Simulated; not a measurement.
Input for the program: R-SVWN5/def2-TZVPPD on H2O (SMILES O). Files ending in .json are basis or fitting sets from the Basis Set Exchange.

Input:
```yaml
crystal:
  periodic: [false, false, false]
  atoms:
    - {symbol: O, position_ang: [-0.76452412, 1.52331198, 1.68624925]}
    - {symbol: H, position_ang: [-1.56022464, 1.24326808, 2.15725496]}
    - {symbol: H, position_ang: [-1.02381147, 2.20764518, 1.05545184]}
basis:
  gaussian:
    orbitals: def2-TZVPPD.json
hamiltonian:
  xc: {name: SVWN5}
scf: {lower_state_search: off}
```

The head of its log:

```
WARN dft: RAYON_NUM_THREADS=6 ignored (pool sized by the plan → 6); use --threads N
Functional definition: SVWN5
these checks for a lower state are left out or cut short: stability, starts, cluster_reference, orbital_swaps, neighbouring_geometries, increment
integrals: 0.01 GiB planned
302 factors; their error is unknown
mean field: 0.14 GiB planned
mean field evaluation 1: about -2059.7939 eV, gradient 6.1e1 eV
mean field evaluation 2: about -2030.0483 eV, gradient 1.3e2 eV
```

Problem. What total energy does the run end on?

Solution. -75.9079 hartree.
